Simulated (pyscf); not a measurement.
Routes from H₃Si–Si(SiH₃)(SiH₃)–Cl + methyl (CH₃•)

Candidate steps break at most two bonds and form at most two. Each was searched with GFN2-xTB (tblite) first. Structures and frequencies: ωB97X-D3(BJ)/def2-SVP in PySCF. Energies: ωB97M-D3(BJ)/def2-TZVP, kcal/mol, from the separated reactants, doublet surface; ΔG‡ with ideal gas, 1 atm, RRHO with modes under 100 cm⁻¹ raised to 100, one conformer, R ln 2 for chiral ones without a mode under 150 cm⁻¹.

```csv
products,type,ΔE‡,ΔE,ΔG‡ 298 K,ΔG‡ 900 K,ν‡ (cm⁻¹)
H₃C–Si(SiH₃)(SiH₃)–Cl + SiH₃•,substitution at Si,3.9,-14.0,16.5,38.5,280i
•H₂Si–Si(SiH₃)(SiH₃)–Cl + CH₄,hydrogen abstraction,6.1,-19.3,15.1,33.3,918i
H₃Si–Si•(SiH₃)–Cl + H₃C–SiH₃,substitution at Si,6.1,-19.6,17.6,37.6,496i
```

Row 1: On the product side the descent ends in a complex (not fully relaxed).

Plain bond fissions and candidates not yet searched are not listed, and one of them may be faster. Each barrier is that of the saddle found; lower ones may exist.
